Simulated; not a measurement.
The input, for the program:

```yaml
crystal:
  periodic: [false, false, false]
  atoms:
    - {symbol: Se, position_ang: [0.000000, 0.000000, 0.000000]}
    - {symbol: Mg, position_ang: [0.000000, 0.000000, 2.864300]}
basis:
  gaussian: {orbitals: STO-3G}
total_charge: 1
magnetization: {spin_polarized: false, initial_magnetization: 3}
correlation: {active_space: {window: {electrons: 5, orbitals: 5}, places: [1, 2]}}
```

```sh
$ dft run in.yaml --threads 1 --pin off --events-out ev --progress --plain --max-ram 2393MiB
```

**Question.** One thing in this input was set wrong on purpose, beside settings that are merely unusual. What is the gravest fault, and what does the program do?

**Answer.** Two definitions of the active space. How the run ends: refused.
```
Error: invalid value for `correlation.active_space`: name one of window, places and ras
```

The run behind this (2 atoms in its input) lasted 0.03 s of wall time on one thread of Arm Neoverse V2. The host was shared, and the program was a development build.
